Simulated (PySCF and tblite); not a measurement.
Values are calculated unless marked as measured or tabulated.
C₄H₈, numbered as in [CH2:1]=[CH:2][CH2:3][CH3:4].

Geometries PBE0-D3(BJ)/def2-SVP; weights from PBE0-D3(BJ)/def2-TZVP (IEF-PCM, chloroform) energies and GFN2-xTB thermal corrections, with symmetry numbers and mirror pairs. Conformers within 3 kcal/mol (GFN2-xTB free energy) were kept, 8 at most. GIAO shieldings: WP04/pcSseg-1 (IEF-PCM, chloroform). Shifts are against TMS (¹H), TMS (¹³C) at the same level; of two unlike H on one atom, a is the less shielded. (PySCF 2.14, tblite 0.8.)

What shifts does this protocol give at 298.15 K under fast conformational exchange?

¹H: 5.80 (H2, 1H), 5.03 (H1a, 1H), 4.98 (H1b, 1H), 1.98 (H3, 2H), 1.03 (H4, 3H) ppm. ¹³C: 149.5 (C2), 119.5 (C1), 32.7 (C3), 16.9 (C4) ppm.

How do the conformers differ?

Torsions listed: C1–C2–C3–C4. Of a mirror pair one member is shown.
```
conformer  shape  weight %
        1  -120°      70.1
        2     0°      29.9
```

```tsv
signal	1	2	average
H1a	5.06	4.96	5.03
H1b	4.96	5.02	4.98
H2	5.73	5.96	5.80
H3	1.97	2.01	1.98
H4	1.01	1.07	1.03
C1	120.2	117.8	119.5
C2	149.8	148.6	149.5
C3	33.8	30.3	32.7
C4	18.4	13.4	16.9
```

Shifts are unscaled: against experiment ¹³C can be off by 15 ppm or more and ¹H by 0.8 ppm.

Time and hardware: the calculation behind this (12 atoms in its input) took 47 s of wall time on one thread of Arm Neoverse V2. The host was shared with other jobs, which can slow a run.
